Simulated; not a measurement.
# CH8NSi radical (built from SMILES CN.[SiH3]): search for a transition state

Is there a first-order saddle for this hydrogen abstraction, which should form H1–Si4 and break H1–C2, and which two structures does it connect?

The runs use an electronic-structure code, Gaussian basis; PBE0-D4, def2-SVP first, then def2-TZVP.

153 further runs of the same task are left out: 1 that didn't finish, 152 set aside as unsound or not needed.

## (1) Starting geometry

The guess: 11 atoms, charge 0, spin multiplicity 2.

Atoms are counted from 1 here; the program's logs count them from 0.

Bond lengths: H1–Si4 1.676 Å, C2–N3 1.409 Å, C2–H5 1.082 Å, C2–H6 1.082 Å, N3–H7 1.012 Å, N3–H8 1.012 Å, Si4–H9 1.456 Å, Si4–H10 1.458 Å, Si4–H11 1.460 Å. Angles: N3–C2–H5 112.3°, N3–C2–H6 112.3°, H5–C2–H6 113.2°, C2–N3–H7 112.8°, C2–N3–H8 112.8°, H7–N3–H8 110.5°, H1–Si4–H9 108.2°, H1–Si4–H10 108.2°, H1–Si4–H11 107.5°, H9–Si4–H10 111.5°, H9–Si4–H11 110.8°, H10–Si4–H11 110.5°.

Geometry (Å):

```
H    -0.1070   -0.4391   -0.0754
C     0.5940    0.4384   -1.1158
N     0.8111    1.7502   -0.6488
Si   -0.8725   -1.3472    1.1071
H    -0.0862    0.4087   -1.9570
H     1.5196   -0.0922   -1.2966
H    -0.0497    2.2457   -0.4550
H     1.4275    1.7846    0.1532
H    -1.9119   -2.1419    0.4677
H     0.1255   -2.1927    1.7505
H    -1.4504   -0.4145    2.0701
```

Distances that are to change: H1–Si4 1.68 Å, H1–C2 1.53 Å.

## (2) Constrained relaxation of the guess

File hold/in.yaml:

```yaml
crystal:
  periodic: [false, false, false]
  atoms:
    - {symbol: H, position_ang: [-0.107000, -0.439100, -0.075400]}
    - {symbol: C, position_ang: [0.594000, 0.438400, -1.115800]}
    - {symbol: N, position_ang: [0.811100, 1.750200, -0.648800]}
    - {symbol: Si, position_ang: [-0.872500, -1.347200, 1.107100]}
    - {symbol: H, position_ang: [-0.086200, 0.408700, -1.957000]}
    - {symbol: H, position_ang: [1.519600, -0.092200, -1.296600]}
    - {symbol: H, position_ang: [-0.049700, 2.245700, -0.455000]}
    - {symbol: H, position_ang: [1.427500, 1.784600, 0.153200]}
    - {symbol: H, position_ang: [-1.911900, -2.141900, 0.467700]}
    - {symbol: H, position_ang: [0.125500, -2.192700, 1.750500]}
    - {symbol: H, position_ang: [-1.450400, -0.414500, 2.070100]}
basis:
  gaussian: {orbitals: def2-SVP}
magnetization: {spin_polarized: true, initial_magnetization: 1}
hamiltonian: {xc: pbe0, dispersion: d4}
relax: {f_tol: 0.04, max_steps: 150, escape_saddle: false, constraints: [{distance: [0, 3]}, {distance: [0, 1]}]}
```

The run is started by

```console
$ dft run in.yaml --threads 4 --pin off --events-out ev --progress --plain --max-ram 9574MiB
```

The runs that follow: A starting Hessian; Saddle search in the small basis; Saddle search in triple zeta; Checking the order of the point; Relaxing after a step of 0.30 Å one way along the mode; Relaxing after a step of 0.30 Å the other way along the mode.

What does the calculation give? Wanted: imaginary mode; barrier from the start side; barrier from the end side; energy of the step; pairs that change; zero-point energy at the saddle.

As calculated:

| quantity | value |
| --- | --- |
| imaginary mode | 1154i cm⁻¹ |
| barrier from the start side | 0.541 eV |
| barrier from the end side | 0.431 eV |
| energy of the step | +0.110 eV |
| pairs that change | H1–Si4 formed, H1–C2 broken |
| zero-point energy at the saddle | 2.190 eV |

In words: The point has a single imaginary mode (1154i cm⁻¹), as a transition state must. Going downhill both ways gives the intended start and end. At PBE0-D4/def2-TZVP the electronic barrier is 0.541 eV, about 21 kT at 298 K, and the step runs 0.110 eV uphill. The barrier is thin enough for tunnelling; the leading (Wigner) term alone is a factor of 2.3 at 298 K. A step off the saddle overshot and began above it in energy, so the link to its end is likely but not proven.

Run times: 160 of the runs behind this (inputs of 4 to 11 atoms) took 0.1 s to 2.8 min of wall time each (median 1.5 s), on 4 threads of Arm Neoverse V1. Among them: PBE0-D4/def2-SVP (5 runs, 11 atoms), 1.1 to 51 s each; PBE0-D4/def2-TZVP relaxation (4 runs, 4 to 7 atoms), 1.1 to 3.4 s each; PBE0-D4/def2-TZVP vibrational analysis (7 runs, 4 to 11 atoms), 3 to 84 s each; PBE0-D4/def2-TZVP (2 runs, 11 atoms), 75 s to 2.1 min each. This isn't a like-for-like benchmark. The hosts were shared with other jobs. The program was a development build.
